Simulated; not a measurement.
**CH2OS2: rigid scan of one bond length, by script**

How does the energy of CH2OS2 change as one bond is stretched? Aim: a rigid scan of one bond length, for CH2OS2, run from a script. SMILES: OC(=S)S.

All numbers are computed with an electronic-structure code, driven from Python. Level of theory: PBE0/def2-SVP.

## (1) The system

Bond lengths: O1–C2 1.350 Å, C2–S3 1.631 Å, C2–S4 1.659 Å, O1–H5 0.914 Å, S4–H6 1.341 Å. Angles: O1–C2–S3 113.4°, O1–C2–S4 119.9°, S3–C2–S4 126.6°, C2–O1–H5 112.6°, C2–S4–H6 99.4°.

Input file ch2os2.xyz:

```xyz
6

O     0.82590    0.37980   -0.58910
C     0.00650   -0.27490    0.26040
S     0.77790   -1.36990    1.19190
S    -1.61660    0.06960    0.27550
H     1.69770    0.11910   -0.50720
H    -1.64940    1.01230   -0.67750
```

## (2) Script

ch2os2_scan.py

```python
# -*- coding: utf-8 -*-
"""Potential curve of CH2OS2 along one bond."""

import dft as az
import numpy as np

BASIS_SET = "def2-SVP"
XC = "pbe0"


def main():
    molecule = az.Crystal.molecule_from_extxyz("ch2os2.xyz")

    symbols = [site.symbol for site in molecule.cartesian_sites]
    start = np.array([site.position_ang for site in molecule.cartesian_sites])
    axis = (start[3] - start[1]) / np.linalg.norm(start[3] - start[1])
    moving = [3, 5]
    lengths, energies = [1.41, 1.53, 1.66, 1.83, 2.07, 2.49, 2.99, 3.65], []
    for length in lengths:
        xyz = start.copy()
        xyz[moving] += (length - np.linalg.norm(start[3] - start[1])) * axis
        point = az.Crystal.molecule()
        for symbol, place in zip(symbols, xyz):
            point = point.atom(symbol, place.tolist())
        calculation = point.calculation().basis(gaussian=BASIS_SET).functional(XC)
        r = calculation.run(threads=1, pin="off").report
        energies.append(r["free_energy_ev"])
        print(f"r = {length:6.3f} A  E = {energies[-1]:.5f} eV  <S^2> = {abs(r['mean_field']['state']['spin_squared']):.3f}")

    print("energy above the lowest point (eV):", [round(e - min(energies), 3) for e in energies])


if __name__ == "__main__":
    main()
```

## (3) The calls as engine input

The package turns the script's settings into the engine's input (first run):

```yaml
crystal:
  periodic: [false, false, false]
  atoms:
    - { symbol: O, position_ang: [0.8259, 0.3798, -0.5891] }
    - { symbol: C, position_ang: [0.0065, -0.2749, 0.2604] }
    - { symbol: S, position_ang: [0.7779, -1.3699, 1.1919] }
    - { symbol: S, position_ang: [-1.372717450828369, 0.017836375953652346, 0.2732311154627] }
    - { symbol: H, position_ang: [1.6977, 0.1191, -0.5072] }
    - { symbol: H, position_ang: [-1.405517450828369, 0.9605363759536524, -0.6797688845373] }
basis:
  gaussian:
    orbitals: def2-SVP
hamiltonian:
  xc: pbe0
```

## (4) The run

On the command line:

```
$ python ch2os2_scan.py
```

Output:

```text
r =  1.410 A  E = -24764.40068 eV  <S^2> = 0.000
r =  1.530 A  E = -24766.02095 eV  <S^2> = 0.000
r =  1.660 A  E = -24766.64657 eV  <S^2> = 0.000
r =  1.830 A  E = -24766.57015 eV  <S^2> = 0.000
r =  2.070 A  E = -24765.79926 eV  <S^2> = 0.000
r =  2.490 A  E = -24764.27645 eV  <S^2> = 0.000
r =  2.990 A  E = -24762.96254 eV  <S^2> = 0.000
r =  3.650 A  E = -24761.96716 eV  <S^2> = 0.000
energy above the lowest point (eV): [2.246, 0.626, 0.0, 0.076, 0.847, 2.37, 3.684, 4.679]
```

Run time: 11 s. Hardware: 1 thread of AMD EPYC 9B14 (Zen 4), shared host; peak memory 0.21 GiB.

## (5) What changed from run to run

The engine's inputs for some of the other runs:

Run 3, against run 1:

```diff
@@ -7 +7 @@
-    - { symbol: S, position_ang: [-1.372717450828369, 0.017836375953652346, 0.2732311154627] }
+    - { symbol: S, position_ang: [-1.6172595520390727, 0.06973998871139211, 0.27550613593480994] }
@@ -9 +9 @@
-    - { symbol: H, position_ang: [-1.405517450828369, 0.9605363759536524, -0.6797688845373] }
+    - { symbol: H, position_ang: [-1.6500595520390726, 1.0124399887113922, -0.6774938640651901] }
```

Run 5, against run 1:

```diff
@@ -7 +7 @@
-    - { symbol: S, position_ang: [-1.372717450828369, 0.017836375953652346, 0.2732311154627] }
+    - { symbol: S, position_ang: [-2.018308598024627, 0.15486191363408533, 0.27923716950907024] }
@@ -9 +9 @@
-    - { symbol: H, position_ang: [-1.405517450828369, 0.9605363759536524, -0.6797688845373] }
+    - { symbol: H, position_ang: [-2.051108598024627, 1.0975619136340853, -0.6737628304909298] }
```

Run 6, against run 1:

```diff
@@ -7 +7 @@
-    - { symbol: S, position_ang: [-1.372717450828369, 0.017836375953652346, 0.2732311154627] }
+    - { symbol: S, position_ang: [-2.4291393280586098, 0.24205998306708823, 0.2830592039022149] }
@@ -9 +9 @@
-    - { symbol: H, position_ang: [-1.405517450828369, 0.9605363759536524, -0.6797688845373] }
+    - { symbol: H, position_ang: [-2.4619393280586097, 1.1847599830670883, -0.6699407960977851] }
```

## (6) The runs side by side

One row for each of the 8 runs:

| run | distance (Å) | energy from run 3 (eV) | SCF cycles | CPU time (s) |
| --- | --- | --- | --- | --- |
| 1 | 1.41 | 2.2459 | 18 | 1.2 |
| 2 | 1.53 | 0.6256 | 17 | 1.2 |
| 3 | 1.66 | 0.0000 | 17 | 1.4 |
| 4 | 1.83 | 0.0764 | 18 | 1.3 |
| 5 | 2.07 | 0.8473 | 18 | 1.2 |
| 6 | 2.49 | 2.3701 | 19 | 1.2 |
| 7 | 2.99 | 3.6840 | 19 | 1.2 |
| 8 | 3.65 | 4.6794 | 33 | 1.5 |

## (7) Outcome

```
                  quantity     value
             runs compared         8
           range of energy  4.679 eV
lowest point, distance (Å)      1.66
```

What this shows: The curve has its lowest point inside the range, at 1.66. The ends stand 2.25 and 4.68 eV above it. The distance scanned is the script's pair 1, 3. Reading the output:
- The rest of the molecule is held rigid at a force-field or estimated start geometry, and the basis set is modest; single-reference methods fail as a bond breaks.
- The orbitals are restricted, so S² is zero by construction.
- Toward dissociation an unrestricted state can lie under the restricted one, by tenths of an eV for polar bonds under a functional and by 1 to 2 eV or more for others.
